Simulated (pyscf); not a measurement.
**Routes from F–SiH₂–SiH₂–F**

Candidate steps break at most two bonds and form at most two. Each was searched with GFN2-xTB (tblite) first. PySCF, gas phase, ωB97X-D3(BJ)/def2-SVP geometries. MP2 and CC: frozen core, UHF for open shells. ΔMP2 is the change of the MP2 total energy from the triple- to the quadruple-zeta basis. Energies: CCSD(T)/def2-TZVPP + ΔMP2(QZVPP), kJ/mol, from the reactant's lowest minimum found, singlet surface; ΔG‡ with ideal gas, 1 atm, RRHO with modes under 100 cm⁻¹ raised to 100, one conformer, R ln 2 for chiral ones without a mode under 150 cm⁻¹.

```json
[
 {"products": "F–SiH: [singlet] + F–SiH₃", "type": "1,1-elimination", "ΔE‡": "192.2", "ΔE": "+178.9", "ΔG‡ 298 K": "186.2", "ΔG‡ 900 K": "189.8", "ν‡ (cm⁻¹)": "298i"},
 {"products": "F–SiH₂–SiH₂–F", "type": "concerted two-bond exchange (the two F atoms swap Si atoms, giving the same molecule)", "ΔE‡": "278.2", "ΔE": "0.0", "ΔG‡ 298 K": "270.9", "ΔG‡ 900 K": "272.3", "ν‡ (cm⁻¹)": "303i"}
]
```

Row 1: On the product side the descent ends in a complex (not fully relaxed), 20.4 kJ/mol under the separated species and 10.3 kJ/mol under the saddle at ωB97X-D3(BJ)/def2-TZVP. 

Candidates for which no direct saddle was found, with how the search ended (this doesn't prove that none exists):
- F–Si:–SiH₂–F + H₂: search ended without exactly one imaginary mode

Plain bond fissions and candidates not yet searched are not listed, and one of them may be faster. Each barrier is that of the saddle found; lower ones may exist. The CCSD(T) − MP2 part came from the unnamed code, without density fitting, on the same reference.
